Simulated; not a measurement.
# Nudged elastic band run: BH₃O

The input (input.yaml):

```yaml
crystal:
  periodic: [false, false, false]
  atoms:
    - { symbol: B, position_ang: [0.362255, -0.015174, 0.071775] }
    - { symbol: O, position_ang: [0.588117, -0.116688, 1.41088] }
    - { symbol: H, position_ang: [-0.242061, -0.209565, 1.91668] }
    - { symbol: H, position_ang: [1.357577, 0.103208, -0.615701] }
    - { symbol: H, position_ang: [-0.76839, -0.043181, -0.387033] }
basis:
  gaussian: { orbitals: cc-pVDZ }
hamiltonian:
  xc: pbe
  dispersion: d4
neb:
  order_check: false
  images: 7
  f_tol: 0.03
  max_iterations: 60
  initial_path: linear
  final_atoms:
    - { symbol: B, position_ang: [-0.04489456, 0.02107281, -0.62657271] }
    - { symbol: O, position_ang: [0.63949899, -0.05959118, 0.79790152] }
    - { symbol: H, position_ang: [0.3365694, -0.16347419, 1.76668915] }
    - { symbol: H, position_ang: [1.61176944, 0.0011663, 0.73920575] }
    - { symbol: H, position_ang: [-1.24544527, -0.08057374, -0.28062271] }
```

Command:

```bash
$ dft run input.yaml --threads 1 --pin off --max-ram 2048MiB --backend cpu --events-out ev --progress --plain --runs-dir out
```

Output, in part (warnings, iteration lines, the closing report on the highest movable image, with atoms numbered from 0):

```
NEB end point (image 0): max|allowed force component| = 3.397e-3 eV/Å (the criterion of neb.relax_end_points is 1.000e-2)
NEB end point (image 8): max|allowed force component| = 8.540e-3 eV/Å (the criterion of neb.relax_end_points is 1.000e-2)
NEB iter   1: max|band force component| = 2.651e0 eV/Å  barrier→ = 5.0829 eV  barrier← = 0.3856 eV  Δτ_max = 0.0997 Å  (207 SCF iters)
NEB iter   2: max|band force component| = 1.225e0 eV/Å  barrier→ = 4.9719 eV  barrier← = 0.2746 eV  Δτ_max = 0.0603 Å  (186 SCF iters)
NEB iter   3: max|band force component| = 4.247e-1 eV/Å  barrier→ = 4.9279 eV  barrier← = 0.2306 eV  CI = image 6  Δτ_max = 0.0647 Å  (186 SCF iters)
NEB iter   4: max|band force component| = 1.737e-1 eV/Å  barrier→ = 4.9196 eV  barrier← = 0.2223 eV  CI = image 6  Δτ_max = 0.0185 Å  (185 SCF iters)
NEB iter   5: max|band force component| = 9.316e-2 eV/Å  barrier→ = 4.9170 eV  barrier← = 0.2197 eV  CI = image 6  Δτ_max = 0.0981 Å  (192 SCF iters)
NEB iter   6: max|band force component| = 2.672e-1 eV/Å  barrier→ = 4.9018 eV  barrier← = 0.2045 eV  CI = image 6  Δτ_max = 0.0493 Å  (185 SCF iters)
NEB iter   7: max|band force component| = 2.995e-1 eV/Å  barrier→ = 4.8916 eV  barrier← = 0.1943 eV  CI = image 6  Δτ_max = 0.0491 Å  (186 SCF iters)
NEB iter   8: max|band force component| = 3.299e-1 eV/Å  barrier→ = 4.8804 eV  barrier← = 0.1831 eV  CI = image 6  Δτ_max = 0.0488 Å  (189 SCF iters)
NEB iter   9: max|band force component| = 2.637e-1 eV/Å  barrier→ = 4.8706 eV  barrier← = 0.1733 eV  CI = image 6  Δτ_max = 0.0408 Å  (189 SCF iters)
NEB iter  10: max|band force component| = 1.457e-1 eV/Å  barrier→ = 4.8649 eV  barrier← = 0.1676 eV  CI = image 6  Δτ_max = 0.0258 Å  (187 SCF iters)
NEB iter  11: max|band force component| = 7.636e-2 eV/Å  barrier→ = 4.8610 eV  barrier← = 0.1638 eV  CI = image 6  Δτ_max = 0.0195 Å  (190 SCF iters)
NEB iter  12: max|band force component| = 1.392e-1 eV/Å  barrier→ = 4.8606 eV  barrier← = 0.1633 eV  CI = image 6  Δτ_max = 0.0098 Å  (193 SCF iters)
NEB iter  13: max|band force component| = 7.809e-2 eV/Å  barrier→ = 4.8598 eV  barrier← = 0.1625 eV  CI = image 6  Δτ_max = 0.0059 Å  (186 SCF iters)
NEB iter  14: max|band force component| = 1.584e-2 eV/Å  barrier→ = 4.8598 eV  barrier← = 0.1625 eV  CI = image 6  Δτ_max = 0.0000 Å  (327 SCF iters)
Total energy: -2764.64162260 eV, -101.5987056893 hartree
Atom 0 at     0.025876     0.026138    -0.487823 Å, force    -0.000567    -0.002577    -0.000037 eV/Å
Atom 1 at     0.672829     0.267267     1.014087 Å, force     0.004777     0.003555     0.000558 eV/Å
Atom 2 at     0.373924    -0.310201     1.770517 Å, force     0.001754    -0.002395    -0.002370 eV/Å
Atom 3 at     1.412089    -0.126922     0.375970 Å, force    -0.006722     0.000662     0.003154 eV/Å
Atom 4 at    -1.187220    -0.137682    -0.276151 Å, force     0.000757     0.000755    -0.001304 eV/Å
Dipole moment:     0.017231    -0.211964     0.758567 e Å
```

It converged. Neighbouring images differ by up to 1.5 eV, so the band resolves the path poorly. Another band between the same ends (7 images) ends at a top of the same energy, where a vibrational analysis finds 1 clearly imaginary mode. The orbitals stay closed-shell, which can raise the energy where a bond breaks towards radicals; this wasn't checked here.

Final band (atoms are numbered from 1 in the order of the input):

```
image  path coordinate (Å)  energy (eV)  B1–H4 (Å)  O2–H4 (Å)
    0                 0.00         0.00       1.22       2.18
    1                 0.28         0.18       1.21       2.07
    2                 0.56         0.72       1.21       1.94
    3                 0.84         1.70       1.22       1.74
    4                 1.12         3.16       1.27       1.51
    5                 1.40         4.47       1.41       1.26
    6                 1.69         4.86       1.64       1.05
    7                 2.01         4.75       1.99       0.98
    8                 2.34         4.70       2.15       0.98
```

Run time: 50 s on 1 thread of Arm Neoverse V2, on a shared host, peak memory 0.079 GiB.
